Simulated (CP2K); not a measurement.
# GFN2-xTB run of CH2AlN (SMILES N#[C][AlH2])

What is the energy change on altering one bond length of CH2AlN at GFN2-xTB? 

The calculation is run with CP2K 2026.2.

5 further runs of the same task are left out: 4 that didn't finish, 1 set aside as unsound or not needed. Runs told in other sessions of the task aren't counted.

## (1) The structure to begin with

CH2AlN: 5 atoms, total charge 0, spin state singlet. As SMILES, `N#[C][AlH2]`. The coordinates come from a PBE0-D4/def2-TZVP relaxation.

Bond lengths: N1–C2 1.154 Å, C2–Al3 1.938 Å, Al3–H4 1.573 Å, Al3–H5 1.572 Å. Angles: N1–C2–Al3 180.0°, C2–Al3–H4 117.0°, C2–Al3–H5 117.0°, H4–Al3–H5 126.1°.

## (2) A single-point energy at GFN2-xTB

molecule.inp reads:

```
&GLOBAL
    PROJECT molecule
    RUN_TYPE ENERGY
    PRINT_LEVEL MEDIUM
&END GLOBAL

&FORCE_EVAL
    METHOD QS
    &DFT
        CHARGE 0
        MULTIPLICITY 1
        &QS
            METHOD XTB
            EPS_DEFAULT 1.0E-10
            &XTB
                GFN_TYPE TBLITE
                &TBLITE
                    METHOD GFN2
                &END TBLITE
                CHECK_ATOMIC_CHARGES F
            &END XTB
        &END QS
        &POISSON
            PERIODIC NONE
            POISSON_SOLVER ANALYTIC
        &END POISSON
        &SCF
            SCF_GUESS ATOMIC
            EPS_SCF 1.0E-06
            MAX_SCF 150
            ADDED_MOS 4
            &DIAGONALIZATION
                ALGORITHM STANDARD
            &END DIAGONALIZATION
            &MIXING
                METHOD DIRECT_P_MIXING
                ALPHA 0.4
            &END MIXING
        &END SCF
        &PRINT
            &MOMENTS
                PERIODIC F
                REFERENCE COM
                MAX_MOMENT 1
            &END MOMENTS
            &MO ON
                ENERGIES T
                OCCUPATION_NUMBERS T
                NDIGITS 6
                &EACH
                    QS_SCF 0
                &END EACH
                ADD_LAST NUMERIC
            &END MO
            &HIRSHFELD OFF
            &END HIRSHFELD
        &END PRINT
    &END DFT
    &SUBSYS
        &CELL
            ABC [angstrom] 11 11.2 10.5
            PERIODIC NONE
        &END CELL
        &COORD
            UNIT bohr
            N      2.6121684    -2.5435714     2.6346562
            C      1.3496424    -1.3190288     1.3451071
            Al    -0.7694965     0.7369932    -0.8212750
            H     -3.0796867    -0.6101926    -2.1168712
            H     -0.0183303     3.5965268    -1.1198517
        &END COORD
        &TOPOLOGY
            &CENTER_COORDINATES
            &END CENTER_COORDINATES
        &END TOPOLOGY
    &END SUBSYS
&END FORCE_EVAL
```

The run is started by

```console
$ OMP_NUM_THREADS=1 cp2k.psmp -i molecule.inp -o molecule.out
```

The log of the run (excerpt; [...] marks lines left out):

```text
CP2K| version string:                                       CP2K version 2026.2
[...]
 GLOBAL| Method name                                                        CP2K
[...]
 GLOBAL| Run type                                                         ENERGY
[...]
                             - Atoms:                                          5
[...]
                             - Spherical basis functions:                     19
[...]
 Number of electrons:                                                         14
[...]
  *** SCF run converged in    20 steps ***
[...]
  Fermi energy:                                                -0.31006039391373
[...]
 TB_DIPOLE| Moment [Debye]         -0.94486300       0.91683329      -0.96539406
 TB_DIPOLE| Derivative [a.u.]       0.00000000       0.00000000       0.00000000
[...]
 ENERGY| Total FORCE_EVAL ( QS ) energy [hartree]             -7.085759199938130
[...]
```

Run time: 0.78 s. Hardware: 1 thread of Intel Xeon 6975P-C (Granite Rapids), shared host; peak memory 0.19 GiB.

## (3) The distorted shape

job.inp reads:

```
&GLOBAL
   PROJECT job
   RUN_TYPE ENERGY
   PRINT_LEVEL MEDIUM
&END GLOBAL
&FORCE_EVAL
   METHOD Quickstep
   &DFT
      CHARGE 0
      MULTIPLICITY 1
      &QS
         METHOD XTB
         EPS_DEFAULT 1.0E-10
         &XTB
            GFN_TYPE TBLITE
            &TBLITE
               METHOD GFN2
            &END TBLITE
            CHECK_ATOMIC_CHARGES F
         &END XTB
      &END QS
      # isolated system
      &POISSON
         PERIODIC NONE
         POISSON_SOLVER ANALYTIC
      &END POISSON
      # self-consistent field
      &SCF
         SCF_GUESS ATOMIC
         EPS_SCF 1.0E-06
         MAX_SCF 250
         ADDED_MOS 8
         EPS_DIIS 1.0E-04
         &DIAGONALIZATION
            ALGORITHM STANDARD
         &END DIAGONALIZATION
         &MIXING
            METHOD DIRECT_P_MIXING
            ALPHA 0.4
         &END MIXING
         &SMEAR ON
            METHOD FERMI_DIRAC
            ELECTRONIC_TEMPERATURE [K] 300
         &END SMEAR
      &END SCF
      &PRINT
         &MOMENTS
            PERIODIC F
            REFERENCE COM
            MAX_MOMENT 1
         &END MOMENTS
         &MO ON
            ENERGIES T
            OCCUPATION_NUMBERS T
            NDIGITS 6
            &EACH
               QS_SCF 0
            &END EACH
            ADD_LAST NUMERIC
         &END MO
         &HIRSHFELD OFF
         &END HIRSHFELD
      &END PRINT
   &END DFT
   &SUBSYS
      &CELL
         ABC [angstrom] 12.4 12.6 11.9
         PERIODIC NONE
      &END CELL
      &COORD
         UNIT bohr
         N      5.1551200    -5.0107846     5.2342995
         C      3.8925939    -3.7862420     3.9447504
         Al    -0.7694965     0.7369932    -0.8212750
         H     -3.0796867    -0.6101926    -2.1168712
         H     -0.0183303     3.5965268    -1.1198517
      &END COORD
      &TOPOLOGY
         &CENTER_COORDINATES
         &END CENTER_COORDINATES
      &END TOPOLOGY
   &END SUBSYS
&END FORCE_EVAL
```

The run is started by

```console
$ OMP_NUM_THREADS=1 cp2k.psmp -i job.inp > job.out 2>&1
```

The log of the run (excerpt; [...] marks lines left out):

```text
CP2K| version string:                                       CP2K version 2026.2
[...]
 GLOBAL| Method name                                                        CP2K
[...]
 GLOBAL| Run type                                                         ENERGY
[...]
                             - Atoms:                                          5
[...]
                             - Spherical basis functions:                     19
[...]
 Number of electrons:                                                         14
[...]
  *** SCF run converged in   189 steps ***
[...]
  Fermi energy:                                                -0.35304877326037
[...]
 TB_DIPOLE| Moment [Debye]         -2.98440871       2.89547117      -3.05034049
 TB_DIPOLE| Derivative [a.u.]       0.00000000       0.00000000       0.00000000
[...]
 ENERGY| Total FORCE_EVAL ( QS ) energy [hartree]             -6.932130042051652
[...]
```

It took 0.98 s on 1 thread of Intel Xeon 6975P-C (Granite Rapids), shared host; peak memory 0.19 GiB.

## (4) Outcome

At GFN2-xTB:

| quantity | value |
| --- | --- |
| first shape: total energy | -7.08576 Eh |
| first shape: dipole moment (from atomic charges alone) | 1.63 D |
| first shape: HOMO energy | -11.33 eV |
| first shape: LUMO energy | -7.52 eV |
| first shape: HOMO–LUMO gap | 3.81 eV |
| first shape: dispersion energy | -5.01 kJ/mol |
| distorted shape: total energy | -6.93213 Eh |
| distorted shape: dipole moment (from atomic charges alone) | 5.16 D |
| distorted shape: HOMO energy | -9.80 eV |
| distorted shape: LUMO energy | -9.42 eV |
| distorted shape: HOMO–LUMO gap | 0.38 eV |
| distorted shape: dispersion energy | -3.80 kJ/mol |
| energy change with the C2–Al3 bond stretched from 1.938 to 4.263 Å | 4.180 eV |

With the C2–Al3 bond stretched from 1.938 to 4.263 Å the energy rises by 4.18 eV (403 kJ/mol). The first shape isn't relaxed at this level, so the change isn't measured from a minimum. A restricted reference can't describe the breaking bond well at this length. The dipole (first shape) comes from point charges on the atoms alone, without atomic dipoles, so it is partial. The dipole (distorted shape) comes from point charges on the atoms alone, without atomic dipoles, so it is partial.
